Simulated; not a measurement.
The input, for the program:

```yaml
crystal:
  periodic: [false, false, false]
  atoms:
    - {symbol: Ge, position_ang: [0.000000, 0.000000, 0.000000]}
    - {symbol: H, position_ang: [0.000000, 0.000000, 2.550000]}
basis:
  gaussian: {orbitals: cc-pVQZ}
magnetization: {spin_polarized: false, initial_magnetization: 1}
correlation: {method: fic_nevpt4_sd, electrons: outside_noble_gas, active_space: {window: {electrons: 5, orbitals: 5}, shells: [{species: Ge, l: s, shell: 4}, {species: Ge, l: p, shell: 4}, {species: H, l: s, shell: 1}]}}
```

```sh
$ dft run in.yaml --threads 2 --pin off --events-out ev --progress --plain --max-ram 24576MiB --backend cuda --devices 0, --max-vram 18GiB
```

Roughly how long does this take on 2 threads of AMD EPYC 7R13 with a shared H100 80 GB, shared host, and how much host memory?

4.5 s wall and 0.8 GiB.

```
1041 factors; integrals over basis functions are off by at most 1.7e-7 eV
mean field evaluation 1: about -56485.8930 eV, gradient 9.3e0 eV
mean field evaluation 2: about -56485.8936 eV, gradient 9.3e0 eV
mean field evaluation 4: about -56486.7456 eV, gradient 1.4e0 eV
mean field evaluation 8: about -56486.7528 eV, gradient 3.5e-5 eV
mean field evaluation 16: about -56486.7519 eV, gradient 4.6e-1 eV
mean field -56486.75278041 eV, -2075.8498765840 hartree, gradient 1.3e-6 eV, S^2 0.750000; 2 other end points of the search recorded, 0 dependent functions left out
reference -56486.75278041 eV, -2075.8498765840 hartree; 17, 16 occupied and 81, 82 virtual orbitals, 1041 factors
state -56488.27501045 eV, -2075.9058175060 hartree
state -56488.27501045 eV, -2075.9058175060 hartree; corrected -56490.05484256 eV, -2075.9712251296 hartree
Total energy: -56490.05484256 eV, -2075.9712251296 hartree
Checks for a lower state left out: starts, orbital_swaps
```

Natural occupations: 1.9625 1.7891 1.0000 0.2077 0.0407.

For the same geometry and basis RCCSDT(Q) lies 63.1 meV lower.
